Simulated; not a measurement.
Input:

Input:
```yaml
crystal:
  periodic: [false, false, false]
  atoms:
    - {symbol: C, position_ang: [0.00053452, 0.00126565, 0.33943617]}
    - {symbol: H, position_ang: [0.00225136, 0.00533085, 1.42969220]}
    - {symbol: F, position_ang: [0.00598628, 1.25541479, -0.13307438]}
    - {symbol: F, position_ang: [1.08434551, -0.63379114, -0.12772827]}
    - {symbol: F, position_ang: [-1.09093829, -0.62305973, -0.12434282]}
basis:
  gaussian:
    orbitals: def2-TZVP
hamiltonian:
  xc: {name: wB97X-V}
relax: {f_tol: 0.003, max_steps: 100}
```

Predict the final energy.

-338.28222 Eh (wB97X-V/def2-TZVP). The basis has 130 functions. The run takes about 25 core-seconds (a rough figure).
